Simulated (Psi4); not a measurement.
# wB97X-V/def2-TZVP run of AlH3S (SMILES [AlH2][SH])

What is the energy change on altering one bond length of AlH3S at wB97X-V/def2-TZVP? Input form: a Python script.

Program for the calculation: Psi4 1.11.

3 further runs of the same task are left out: 1 that didn't finish, 2 set aside as unsound or not needed. Runs told in other sessions of the task aren't counted.

### 1 The structure to begin with

AlH3S has 5 atoms, charge 0, and is taken as a singlet. SMILES: `[AlH2][SH]`. Geometry: relaxed at PBE0-D4/def2-TZVP.

Bond lengths: Al1–S2 2.181 Å, Al1–H3 1.579 Å, Al1–H4 1.581 Å, S2–H5 1.344 Å. Angles: Al1–S2–H5 93.7°, S2–Al1–H3 116.5°, S2–Al1–H4 118.9°, H3–Al1–H4 124.6°.

### 2 The energy at wB97X-V/def2-TZVP

alh3s.xyz

```xyz
5
AlH3S
Al    -0.616100    -0.064200    -0.181700
S      1.129100    -0.343100     1.096600
H     -1.981700    -0.650100     0.351100
H     -0.441100     0.696000    -1.556400
H      1.959700     0.287800     0.249000
```

alh3s.py

```python
import psi4

psi4.set_memory('1600 MB')
psi4.set_num_threads(1)
psi4.core.set_output_file('alh3s.out', False)

with open('alh3s.xyz') as f:
    atoms = ''.join(f.readlines()[2:])
molecule = psi4.geometry('0 1\n' + atoms + 'symmetry c1\nno_reorient\nno_com')

psi4.set_options({
    'basis': 'def2-TZVP',
    'puream': True,
    'e_convergence': 1e-09,
    'd_convergence': 1e-08,
    'scf_type': 'pk',
    'dft_radial_points': 99,
    'dft_spherical_points': 590,
})

result, w = psi4.energy("wb97x-v", molecule=molecule, return_wfn=True)
print(f'wb97x-v energy: {result:.10f} Eh')
```

The run is started by

```console
$ python alh3s.py
```

alh3s.out:

```text
[...]
  Running in c1 symmetry.
[...]
  Nuclear repulsion =   73.814899731463512
[...]
  Multiplicity = 1
[...]
  Nalpha       = 16
  Nbeta        = 16
[...]
    Number of basis functions: 92
[...]
   @RKS iter   1:  -642.32376374744456   -5.49732e-01   4.28305e-03 DIIS/ADIIS
[...]
   @RKS iter  11:  -642.36875398117706   -5.79803e-12   2.87824e-09 DIIS
[...]
    Orbital Energies [Eh]
    ---------------------
    Doubly Occupied:
       1A    -88.851077     2A    -56.072657     3A     -8.032099
       4A     -5.987245     5A     -5.982819     6A     -5.981080
       7A     -4.260259     8A     -2.809592     9A     -2.802401
      10A     -2.800285    11A     -0.849281    12A     -0.543486
      13A     -0.501389    14A     -0.415981    15A     -0.404129
      16A     -0.374738
[...]
  @RKS Final Energy:  -642.36875398117706
   => Energetics <=
    Nuclear Repulsion Energy =             73.8148997314635125
    One-Electron Energy =               -1036.0279037035522833
    Two-Electron Energy =                 353.5873038009235074
    DFT Exchange-Correlation Energy =     -33.8767505095449835
    Empirical Dispersion Energy =           0.0000000000000000
    VV10 Nonlocal Energy =                  0.1336966995331472
    Total Energy =                       -642.3687539811771785
[...]
 Multipole Moments:
 ------------------------------------------------------------------------------------
     Multipole            Electronic (a.u.)      Nuclear  (a.u.)        Total (a.u.)
 ------------------------------------------------------------------------------------
 L = 1.  Multiply by 2.5417464519 to convert [e a0] to [Debye]
 Dipole X            :        -18.1607792           18.1285207           -0.0322585
 Dipole Y            :         11.5067918          -11.3204044            0.1863874
 Dipole Z            :        -27.2545347           26.8855115           -0.3690232
 Magnitude           :                                                    0.4146794
[...]
```

On the terminal:

```text
wb97x-v energy: -642.3687539812 Eh
```

Wall time 58 s (1 thread of AMD EPYC 7R32 (Zen 2), shared host); peak memory 0.74 GiB.

### 3 The distorted shape at the same level

alh3s.py

```python
import psi4

psi4.set_memory('1600 MB')
psi4.set_num_threads(1)
psi4.core.set_output_file('alh3s.out', False)

geom = psi4.geometry("""
0 1
Al     1.022579     0.638862    -0.821044
S      2.767779     0.359962     0.457256
H     -1.981700    -0.650100     0.351100
H      1.197579     1.399062    -2.195744
H      3.598379     0.990862    -0.390344
symmetry c1
no_reorient
no_com
""")

psi4.set_options({
    'puream': True,
    'e_convergence': 1e-09,
    'd_convergence': 1e-08,
    'scf_type': 'pk',
    'dft_radial_points': 99,
    'dft_spherical_points': 590,
})

e_tot = psi4.energy("wb97x-v/def2-TZVP", molecule=geom)
print(f'wb97x-v/def2-TZVP energy: {e_tot:.10f} Eh')
```

The run is started by

```console
$ python alh3s.py
```

alh3s.out:

```text
[...]
  Running in c1 symmetry.
[...]
  Nuclear repulsion =   70.433047512402766
[...]
  Multiplicity = 1
[...]
  Nalpha       = 16
  Nbeta        = 16
[...]
    Number of basis functions: 92
[...]
   @RKS iter   1:  -642.13426767999545   -5.34473e-01   4.36256e-03 DIIS/ADIIS
[...]
   @RKS iter  12:  -642.20290681971676   -1.59162e-12   3.32821e-09 DIIS
[...]
    Orbital Energies [Eh]
    ---------------------
    Doubly Occupied:
       1A    -88.883863     2A    -56.152050     3A     -8.064289
       4A     -6.019411     5A     -6.015331     6A     -6.013006
       7A     -4.333116     8A     -2.881004     9A     -2.876667
      10A     -2.873075    11A     -0.879439    12A     -0.559107
      13A     -0.528338    14A     -0.436097    15A     -0.402538
      16A     -0.293969
[...]
  @RKS Final Energy:  -642.20290681971676
   => Energetics <=
    Nuclear Repulsion Energy =             70.4330475124027657
    One-Electron Energy =               -1027.9181163791420204
    Two-Electron Energy =                 348.9059049345659673
    DFT Exchange-Correlation Energy =     -33.7577480884600618
    Empirical Dispersion Energy =           0.0000000000000000
    VV10 Nonlocal Energy =                  0.1340052009166419
    Total Energy =                       -642.2029068197167589
[...]
 Multipole Moments:
 ------------------------------------------------------------------------------------
     Multipole            Electronic (a.u.)      Nuclear  (a.u.)        Total (a.u.)
 ------------------------------------------------------------------------------------
 L = 1.  Multiply by 2.5417464519 to convert [e a0] to [Debye]
 Dipole X            :       -112.7078390          114.1248107            1.4169717
 Dipole Y            :        -29.1291227           29.8660292            0.7369065
 Dipole Z            :          9.7695674          -10.5682253           -0.7986579
 Magnitude           :                                                    1.7856916
[...]
```

The script printed:

```text
wb97x-v/def2-TZVP energy: -642.2029068197 Eh
```

It took 62 s on 1 thread of AMD EPYC 7R32 (Zen 2), shared host; peak memory 0.99 GiB.

### 4 What came out

Level: wB97X-V/def2-TZVP.

```
                                                          quantity          value
                                         first shape: total energy  -642.36875 Eh
                                        first shape: dipole moment         1.05 D
                                          first shape: HOMO energy      -10.20 eV
                                          first shape: LUMO energy        0.48 eV
                                        first shape: HOMO–LUMO gap       10.68 eV
                                     distorted shape: total energy  -642.20291 Eh
                                    distorted shape: dipole moment         4.54 D
                                      distorted shape: HOMO energy       -8.00 eV
                                      distorted shape: LUMO energy       -1.77 eV
                                    distorted shape: HOMO–LUMO gap        6.23 eV
energy change with the Al1–H3 bond stretched from 1.579 to 3.473 Å       4.513 eV
```

What this shows: With the Al1–H3 bond stretched from 1.579 to 3.473 Å the energy rises by 4.51 eV (104 kcal/mol). The first shape isn't relaxed at this level, so the change isn't measured from a minimum. A restricted reference can't describe the breaking bond well at this length.
